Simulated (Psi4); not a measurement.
**C3H7Cl (SMILES CCCCl) at TPSSh/6-31G(d) (spherical functions)**

What is the energy change on altering one bond length of C3H7Cl at TPSSh/6-31G* (spherical functions)? 

The results are computed with Psi4 1.11.

### 1 Starting point

The species is C3H7Cl (11 atoms), meant as a singlet with charge 0. As SMILES, `CCCCl`. The shape is that of a PBE0-D4/def2-TZVP optimisation. This is one conformer, not always the lowest.

Bond lengths: C1–C2 1.517 Å, C2–C3 1.511 Å, C3–Cl4 1.790 Å, C1–H5 1.091 Å, C1–H6 1.092 Å, C1–H7 1.094 Å, C2–H8 1.094 Å, C2–H9 1.097 Å, C3–H10 1.089 Å, C3–H11 1.091 Å. Some angles: C1–C2–C3 114.0°, C2–C3–Cl4 112.2°, C1–C2–H8 110.4°, C1–C2–H9 109.9°, C3–C2–H8 109.0°, C3–C2–H9 106.7°, C2–C1–H5 111.0°, C2–C1–H6 111.0°, C2–C1–H7 111.1°, C2–C3–H10 111.6°.

### 2 Energy and gradient at TPSSh/6-31G(d) (spherical functions)

The input, input.in:

```
memory 1600 MB

molecule mol {
  0 1
  C     -1.53332378     1.89728503     0.08050233
  C     -0.25756967    -0.46638441     1.08394691
  C      1.83908146    -1.45149864    -0.58675996
  Cl     0.69485230    -2.49387157    -3.59388114
  H     -2.41091259     1.54201652    -1.75177612
  H     -3.00088509     2.54980746     1.37515370
  H     -0.17102021     3.43306545    -0.15722521
  H     -1.64803015    -1.96871668     1.37307500
  H      0.58751585    -0.08031336     2.93663440
  H      2.78073199    -3.07496235     0.25832556
  H      3.24277003     0.00604712    -0.97906711
  units bohr
  symmetry c1
  no_reorient
  no_com
}

set {
  basis                6-31G*
  reference            rks
  puream               true
  e_convergence        1e-09
  d_convergence        1e-08
  scf_type             pk
  dft_radial_points    99
  dft_spherical_points 590
}

e_tot = gradient("tpssh")
```

The run is started by

```console
$ psi4 -n 1 input.in input.out
```

input.out:

```text
[...]
  Running in c1 symmetry.
[...]
  Nuclear repulsion =  163.291933843135553
[...]
  Multiplicity = 1
[...]
  Nalpha       = 21
  Nbeta        = 21
[...]
    Number of basis functions: 74
[...]
   @RKS iter   1:  -578.47146429844179   -2.06011e-01   9.57037e-03 DIIS/ADIIS
[...]
   @RKS iter  11:  -578.74574902033521   -3.06954e-12   5.90117e-09 DIIS
[...]
    Orbital Energies [Eh]
    ---------------------
    Doubly Occupied:
       1A   -101.350176     2A    -10.174533     3A    -10.129114
       4A    -10.110210     5A     -9.356207     6A     -7.105584
       7A     -7.095152     8A     -7.094979     9A     -0.836039
      10A     -0.751026    11A     -0.659425    12A     -0.574018
      13A     -0.459103    14A     -0.450707    15A     -0.409958
      16A     -0.384582    17A     -0.350086    18A     -0.342120
      19A     -0.329775    20A     -0.275020    21A     -0.273392
[...]
  @RKS Final Energy:  -578.74574902033521
   => Energetics <=
    Nuclear Repulsion Energy =            163.2919338431355527
    One-Electron Energy =               -1117.9121032110201668
    Two-Electron Energy =                 418.5472830376510274
    DFT Exchange-Correlation Energy =     -42.6728626901016597
    Empirical Dispersion Energy =           0.0000000000000000
    VV10 Nonlocal Energy =                  0.0000000000000000
    Total Energy =                       -578.7457490203352108
[...]
 Multipole Moments:
 ------------------------------------------------------------------------------------
     Multipole            Electronic (a.u.)      Nuclear  (a.u.)        Total (a.u.)
 ------------------------------------------------------------------------------------
 L = 1.  Multiply by 2.5417464519 to convert [e a0] to [Debye]
 Dipole X            :        -11.2992396           11.4817870            0.1825474
 Dipole Y            :         40.4119425          -40.1124607            0.2994819
 Dipole Z            :         55.3590895          -54.5747235            0.7843660
 Magnitude           :                                                    0.8592107
[...]
  -Total Gradient:
     Atom            X                  Y                   Z
    ------   -----------------  -----------------  -----------------
       1        0.002431587415    -0.004551248650     0.001797415490
       2        0.002342882233     0.002360193976    -0.005543777035
       3       -0.007361482502    -0.000459646757    -0.003761795166
       4        0.003415463730     0.003719888901     0.010149876430
       5        0.001103398119     0.000320625818     0.001960747965
       6        0.001693988414    -0.000689147329    -0.001608933624
       7       -0.001481073329    -0.001792637058     0.000205330159
       8        0.001414710285     0.001310684452    -0.000385544909
       9       -0.000964703003    -0.000461331850    -0.001803923675
      10       -0.001139958325     0.001402216687    -0.001018919209
      11       -0.001452325397    -0.001167265772     0.000010403559
[...]
```

Wall time 50 s (1 thread of Intel Xeon Platinum 8488C (Sapphire Rapids), shared host); peak memory 1 GiB.

### 3 The distorted shape: the energy at TPSSh/6-31G(d) (spherical functions)

The input, c3h7cl.xyz:

```xyz
11
C3H7Cl
C     -1.060554     1.433557    -0.181004
C     -0.385454     0.182757     0.349996
C      0.724046    -0.338543    -0.534104
Cl     0.118546    -0.890143    -2.125404
H     -1.524954     1.245557    -1.150604
H     -1.837154     1.778857     0.504096
H     -0.339654     2.246257    -0.306804
H     -1.121254    -0.612243     0.502996
H      0.061746     0.387057     1.330396
H      1.471500    -1.627200     0.136700
H      1.466846     0.432757    -0.741704
```

The input, c3h7cl.py:

```python
import psi4

psi4.set_memory(1600000000)
psi4.set_num_threads(1)
psi4.set_output_file('output.dat', False)

with open('c3h7cl.xyz') as f:
    atoms = ''.join(f.readlines()[2:])
mol = psi4.geometry('0 1\n' + atoms + 'symmetry c1\nno_reorient\nno_com')

psi4.set_options({
    'puream': True,
    'e_convergence': 1e-09,
    'd_convergence': 1e-08,
    'scf_type': 'pk',
    'dft_radial_points': 99,
    'dft_spherical_points': 590,
})

E, wfn = psi4.energy('tpssh/6-31G*', return_wfn=True)
psi4.oeprop(wfn, 'QUADRUPOLE', 'MULLIKEN_CHARGES', 'DIPOLE', title='TPSSH')
print(f'tpssh/6-31G* energy: {E:.10f} Eh')
for k, v in sorted(psi4.core.scalar_variables().items()):
    print(f'{k:45s} {v:18.10f}')
```

The run is started by

```console
$ python c3h7cl.py
```

output.dat, shortened:

```text
[...]
  Running in c1 symmetry.
[...]
  Nuclear repulsion =  161.242577494813418
[...]
  Multiplicity = 1
[...]
  Nalpha       = 21
  Nbeta        = 21
[...]
    Number of basis functions: 74
[...]
   @RKS iter   1:  -578.37585165837618   -2.72786e-01   9.74611e-03 ADIIS/DIIS
[...]
   @RKS iter  12:  -578.67315660840063   -1.13687e-12   1.15843e-09 DIIS
[...]
    Orbital Energies [Eh]
    ---------------------
    Doubly Occupied:
       1A   -101.358742     2A    -10.215149     3A    -10.135015
       4A    -10.116950     5A     -9.364541     6A     -7.113987
       7A     -7.103546     8A     -7.103239     9A     -0.837365
      10A     -0.756834    11A     -0.652590    12A     -0.569698
      13A     -0.459682    14A     -0.428427    15A     -0.405171
      16A     -0.387814    17A     -0.350555    18A     -0.334483
      19A     -0.332057    20A     -0.280951    21A     -0.263915
[...]
  @RKS Final Energy:  -578.67315660840063
   => Energetics <=
    Nuclear Repulsion Energy =            161.2425774948134176
    One-Electron Energy =               -1113.6353529263856217
    Two-Electron Energy =                 416.2656453031540877
    DFT Exchange-Correlation Energy =     -42.5460264799825296
    Empirical Dispersion Energy =           0.0000000000000000
    VV10 Nonlocal Energy =                  0.0000000000000000
    Total Energy =                       -578.6731566084006317
[...]
 Multipole Moments:
 ------------------------------------------------------------------------------------
     Multipole            Electronic (a.u.)      Nuclear  (a.u.)        Total (a.u.)
 ------------------------------------------------------------------------------------
 L = 1.  Multiply by 2.5417464519 to convert [e a0] to [Debye]
 Dipole X            :          7.8127165           -7.8223588           -0.0096423
 Dipole Y            :          7.3211005           -6.8309121            0.4901884
 Dipole Z            :         72.5339412          -71.8992867            0.6346545
 Magnitude           :                                                    0.8019750
 L = 2.  Multiply by 1.3450342976 to convert [e a0^2] to [Debye ang]
 Quadrupole XX       :       -104.2934918           80.0576084          -24.2358834
 Quadrupole XY       :         71.0260637          -70.6682551            0.3578086
[...]
  Mulliken Charges: (a.u.)
   Center  Symbol    Alpha    Beta     Spin     Total
[...]
```

Standard output:

```text
tpssh/6-31G* energy: -578.6731566084 Eh
CURRENT ENERGY                                   -578.6731566084
CURRENT REFERENCE ENERGY                         -578.6731566084
DD SOLVATION ENERGY                                 0.0000000000
DFT FUNCTIONAL TOTAL ENERGY                      -578.6731566084
DFT TOTAL ENERGY                                 -578.6731566084
DFT VV10 ENERGY                                     0.0000000000
DFT XC ENERGY                                     -42.5460264800
GRID ELECTRONS ALPHA                               21.0000010517
GRID ELECTRONS BETA                                21.0000010517
GRID ELECTRONS TOTAL                               42.0000021033
NUCLEAR REPULSION ENERGY                          161.2425774948
ONE-ELECTRON ENERGY                             -1113.6353529264
PCM POLARIZATION ENERGY                             0.0000000000
PE ENERGY                                           0.0000000000
SCF ITERATION ENERGY                             -578.6731566084
SCF ITERATIONS                                     12.0000000000
SCF TOTAL ENERGY                                 -578.6731566084
TWO-ELECTRON ENERGY                               416.2656453032
XC GRID RADIAL POINTS                              99.0000000000
XC GRID SPHERICAL POINTS                          590.0000000000
XC GRID TOTAL POINTS                           599741.0000000000
```

It took 46 s on 1 thread of Intel Xeon Platinum 8488C (Sapphire Rapids), shared host; peak memory 1 GiB.

### 4 Summary of results

At TPSSh/6-31G* (spherical functions):

| quantity | value |
| --- | --- |
| first shape: total energy | -578.74575 Eh |
| first shape: dipole moment | 2.18 D |
| first shape: HOMO energy | -7.44 eV |
| first shape: LUMO energy | 0.85 eV |
| first shape: HOMO–LUMO gap | 8.29 eV |
| first shape: largest force on an atom | 0.583 eV/Å |
| distorted shape: total energy | -578.67316 Eh |
| distorted shape: dipole moment | 2.04 D |
| distorted shape: HOMO energy | -7.18 eV |
| distorted shape: LUMO energy | -0.69 eV |
| distorted shape: HOMO–LUMO gap | 6.49 eV |
| energy change with the C3–H10 bond stretched from 1.089 to 1.634 Å | 1.975 eV |

With the C3–H10 bond stretched from 1.089 to 1.634 Å the energy rises by 1.98 eV (46 kcal/mol). The first shape isn't relaxed at this level, so the change isn't measured from a minimum. The largest force (first shape) is 0.58 eV/Å: the shape isn't a stationary point for this species at this level.
